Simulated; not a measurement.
1T (CdI2-type) HfTe₂, treated with r²SCAN-D4 (PAW).

Numerical settings: plane-wave cutoff 560 eV, 18×18×8 k mesh (along the axes of the cell as run), Fermi–Dirac smearing 0.05 eV, scalar-relativistic PAW data made under PBE.

Response to compression and expansion:

Shape and atoms are relaxed at each volume.

```
V (Å³/atom)  P (GPa)  c (Å)  a (Å)
-----------  -------  -----  -----
30.204          1.01  6.676  3.959
30.833          0.46  6.759  3.975
31.462         -0.01  6.845  3.990
32.091         -0.36  6.939  4.003
32.721         -0.64  7.040  4.012
```

Note: the relaxation could not lower the start's symmetry, so the cell can be a saddle point above a distorted one; the bulk modulus comes from volumes at which shape and atoms were relaxed.
